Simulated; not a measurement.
Gas-phase electronic energies from the program, PBE0-D4/def2-TZVP geometries. CCSD(T)/CBS is the MP2 limit (def2-TZVPP, def2-QZVPP) plus CCSD(T) − MP2 in def2-TZVPP, frozen cores. DFT in def2-TZVPP. B3LYP here is the variant with VWN-RPA as its local correlation; programs differ in this. Each species was taken in one conformer, which may not be the lowest.

Consider the isomerisation: `C=C(C)C(N)=O` → `C=C(C=N)OC`.

`C=C(C)C(N)=O`:

Cartesian coordinates in Å:
```
C 0.485 -0.963 1.073
C -0.049 0.044 0.388
C -0.457 1.340 1.002
C -0.372 -0.088 -1.071
N 0.434 -0.908 -1.793
O -1.315 0.497 -1.564
H 0.673 -0.878 2.138
H 0.714 -1.917 0.611
H -0.269 1.344 2.076
H 0.082 2.175 0.545
H -1.518 1.520 0.815
H 1.324 -1.202 -1.436
H 0.267 -0.964 -2.783
```

`C=C(C=N)OC`:

```xyz
13

C    -1.576    0.557   -0.782
C    -0.341    0.483   -0.292
C     0.119    1.348    0.806
N     1.306    1.431    1.238
O     0.594   -0.361   -0.819
C     0.680   -1.612   -0.155
H    -1.892   -0.067   -1.608
H    -2.283    1.264   -0.368
H    -0.650    1.974    1.265
H     1.907    0.805    0.695
H     1.509   -2.152   -0.609
H    -0.244   -2.184   -0.287
H     0.871   -1.485    0.916
```

| level | ΔE (kJ/mol) |
| --- | --- |
| B97M-V | 165.6 |
| B3LYP-D4 | 160.1 |

Task: What does CCSD(T)/CBS give? (Estimate.)

Result: the program gave: +158.1 kJ/mol. The listed levels differ from it by 7.5, 2.0 kJ/mol.

Task: What do rigid-rotor, harmonic-oscillator terms from PBE0-D4/def2-TZVP frequencies (298.15 K, 1 bar) make of the CCSD(T)/CBS value? (An estimate is asked.)

Result: the program gave: ΔZPE = -0.6 kJ/mol, ΔH = +157.3 kJ/mol, ΔS = 4 J/(mol·K), ΔG = +156.1 kJ/mol.

Largest T1 diagnostic among the species: 0.014.

At CCSD(T), def2-SVP lies +3.6 kJ/mol from the extrapolated value and def2-TZVPP −2.9 kJ/mol. Leaving LDA and LC-ωPBE aside and taking each functional with its dispersion term where it has one, the values, not all of them listed here, spread over 15.0 kJ/mol, from BLYP-D4 to PBE-QIDH. LDA lies +9.9 kJ/mol from PBE without D4.

CCSD(T)/CBS has its own doubt, a few kJ/mol and more with outer-core shells, so smaller differences from it don't rank the levels.

Wall-clock times of runs on species here (13 atoms): BLYP-D4/def2-TZVPP single point (2 runs), 2.4 to 2.6 s each; PBE0-D4/def2-TZVPP single point (2 runs), 3.3 s each; B97M-V/def2-TZVPP single point (2 runs), 11 s each; CCSD(T)/def2-SVP single point (2 runs), 12 s each; PBE0-D4/def2-TZVP relaxation (2 runs), 48 to 50 s each; CCSD(T)/def2-TZVPP single point (2 runs), 5.8 to 6.1 min each. They ran on 4 threads of Arm Neoverse V1. The hosts were shared, and the program was a development build.
